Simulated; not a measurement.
in.yaml

```yaml
crystal:
  periodic: [false, false, false]
  atoms:
    - {symbol: B, position_ang: [0.000000, -0.717740, 1.080601]}
    - {symbol: Si, position_ang: [0.000000, -0.007888, -0.777449]}
    - {symbol: B, position_ang: [0.000000, 0.884552, 0.923210]}
    - {symbol: H, position_ang: [0.000000, -1.569398, 0.170474]}
basis:
  gaussian: {orbitals: pcseg-2}
magnetization: {spin_polarized: false, initial_magnetization: 1}
correlation: {active_space: {ras: {orbitals: [5, 1, 95], electrons: 11, max_holes: 2, max_particles: 2}, fixed_orbitals: true}}
output: {forces: true}
```

```sh
$ dft run in.yaml --threads 1 --pin off --events-out ev --progress --plain --max-ram 2393MiB
```

Log:

```
669 factors; integrals over basis functions are off by at most 1.3e-3 eV
mean field evaluation 1: about -9212.0826 eV, gradient 2.2e1 eV
mean field evaluation 2: about -9212.1102 eV, gradient 2.2e1 eV
mean field evaluation 4: about -9214.3294 eV, gradient 3.4e0 eV
mean field evaluation 8: about -9214.6609 eV, gradient 9.4e-1 eV
mean field evaluation 16: about -9215.1570 eV, gradient 2.1e0 eV
mean field evaluation 32: about -9214.3984 eV, gradient 7.5e0 eV
mean field evaluation 64: about -9214.4849 eV, gradient 6.4e-1 eV
mean field evaluation 96: about -9215.5645 eV, gradient 1.1e-1 eV
mean field -9215.56323157 eV, -338.6657022270 hartree, gradient 2.6e-6 eV, S^2 0.750000; 8 other end points of the search recorded, 0 dependent functions left out
reference -9215.56323157 eV, -338.6657022270 hartree; 13, 12 occupied and 95, 96 virtual orbitals, 669 factors
Error: with the densities for the forces the run needs 8.03 GiB of the host's memory, and 2.33 GiB are given
refused for memory
```

The run gave no result to rely on (out of memory).

Ran on 1 thread of Arm Neoverse V1, shared host: 6.5 s wall, 0.18 GiB peak host memory.
